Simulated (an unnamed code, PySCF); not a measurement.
Dimer: H2O (SMILES O) (first 3 atoms) with CH4 (SMILES C); geometry from B3LYP-D3(BJ)/def2-TZVP.
(charge 0, multiplicity 1):
```xyz
8

O     -0.11786     0.47641    -0.54996
H      0.71182     0.02538    -0.36267
H     -0.44368     0.75883     0.31091
C     -0.01156    -0.11301     2.89012
H      0.99656     0.20099     2.62119
H     -0.67512     0.75185     2.89036
H     -0.37225    -0.85411     2.17802
H      0.00284    -0.54893     3.88768
```

Basis-set superposition error: the interaction energy with monomers in their own basis, and in the dimer's basis (counterpoise).

The values were computed with the unnamed code; PySCF for 6-31G* rows.

| level | uncorrected (kcal/mol) | counterpoise (kcal/mol) | difference |
|---|---|---|---|
| HF/6-31G* | -0.24 | 0.36 | 0.60 |
| HF/aug-cc-pVTZ | 0.32 | 0.36 | 0.03 |
| PBE/def2-TZVPPD | -0.46 | -0.43 | 0.03 |
| BLYP/def2-TZVPPD | 0.42 | 0.45 | 0.04 |
| r2SCAN/def2-TZVPPD | -0.79 | -0.77 | 0.03 |
| PBE0/def2-TZVPPD | -0.39 | -0.37 | 0.02 |
| wB97X-V/def2-TZVPPD | -0.77 | -0.74 | 0.03 |
| MP2/6-31G* | -0.94 | 0.08 | 1.02 |
| MP2/aug-cc-pVDZ | -0.99 | -0.37 | 0.62 |
| MP2/aug-cc-pVTZ | -0.79 | -0.58 | 0.21 |

The error is largest for MP2/6-31G* (1.02 kcal/mol) and smallest for PBE0/def2-TZVPPD (0.02 kcal/mol).
